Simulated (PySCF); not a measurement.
Cost against size for one kind of job: GIAO PBE0/pcSseg-1 NMR shielding, non-relativistic, gas phase (PySCF); work: shieldings, charges and field gradients. Hardware: Arm Neoverse V1, one thread, shared host. Other jobs ran on the host; a repeat could differ by tens of per cent or more.

| species (SMILES) | atoms | electrons | basis functions | SCF cycles | wall time |
| --- | --- | --- | --- | --- | --- |
| C=S | 4 | 24 | 51 | 11 | 2.3 s |
| CCCC[NH2+]C | 20 | 50 | 172 | 12 | 20 s |
| C=COC(=O)/C=C/C | 16 | 60 | 176 | 14 | 21 s |
| C=CC(=C)C(=O)OC | 16 | 60 | 176 | 15 | 27 s |
| CC(C)[SiH2]C(=O)C=O | 18 | 70 | 193 | 15 | ? |
| FC(F)(F)C=C=C[SiH](Cl)Cl | 13 | 102 | 206 | 14 | 42 s |
| C=C(CC(F)(F)F)[S@@](C)=O | 17 | 88 | 212 | 14 | ? |
| C=C(SC)C(C)(C)C | 22 | 72 | 213 | 14 | 40 s |
| FC(F)=C(F)[C@@H]1C[C@H]2CC[C@H]21 | 20 | 84 | 232 | 14 | 50 s |
| CC/C=C/C#CCC(F)(F)F | 20 | 84 | 232 | 14 | 67 s |

Problem. Estimate the withheld figures.

Solution. `CC(C)[SiH2]C(=O)C=O`: 34 s; `C=C(CC(F)(F)F)[S@@](C)=O`: 39 s.

Problem. With all rows, how does the wall time grow with the number of basis functions N?

Solution. A straight line through log(time) against log(N) has slope 2.1 between N = 51 and 232, and the rows scatter about it by a factor of about 1.2 (standard error of the fit). This is a fit to these rows, whose iteration counts differ, not the method's formal scaling.

Problem. Which species took longest, and how many times the shortest run?

Solution. `CC/C=C/C#CCC(F)(F)F`, at 67 s: about 29 times the shortest (2.3 s).
